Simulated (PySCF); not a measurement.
Molecule: `C#C[C@H](F)Cl`, C$_{3}$H$_{2}$ClF.

Mapped SMILES: `[CH:1]#[C:2][C@H:3]([F:4])[Cl:5]`. Hydrogens are named by the atom that carries them.

Geometry PBE0-D3(BJ)/def2-SVP throughout; GIAO in PySCF 2.14, gas phase, one conformer, non-relativistic; equivalent atoms averaged; functional PBE0.

For orientation, def2-SVP gives these shifts δ (against TMS, CFCl3, HCl at the same level): C3 89.3, C1 80.0, C2 73.7, F4 -133.3, Cl5 249.9, H(C3) 6.25, H(C1) 2.65 ppm.

A run gave: C3 90.2, C1 80.1, C2 73.2, F4 -148.3, Cl5 258.6, H(C3) 6.60, H(C1) 3.03 ppm (shifts δ (against TMS, CFCl3, HCl at the same level)).

Task: Which basis set was used in that run?
A. 6-31G
B. cc-pVTZ
C. 6-31G*
D. def2-TZVP
E. cc-pVDZ

Result: A. F4 tells them apart best: 6-31G gives -148.3, cc-pVDZ gives -136.5, def2-TZVP gives -140.4, cc-pVTZ gives -140.9, 6-31G* gives -139.1 ppm.

Cost: 6 timed runs behind this (inputs of 7 atoms) needed 3.2 to 12 s of wall time each (median 4.4 s), on one thread (processor not recorded). For example: PBE0/6-31G NMR shielding, 3.2 s; PBE0/cc-pVTZ NMR shielding, 12 s. This isn't a like-for-like benchmark.
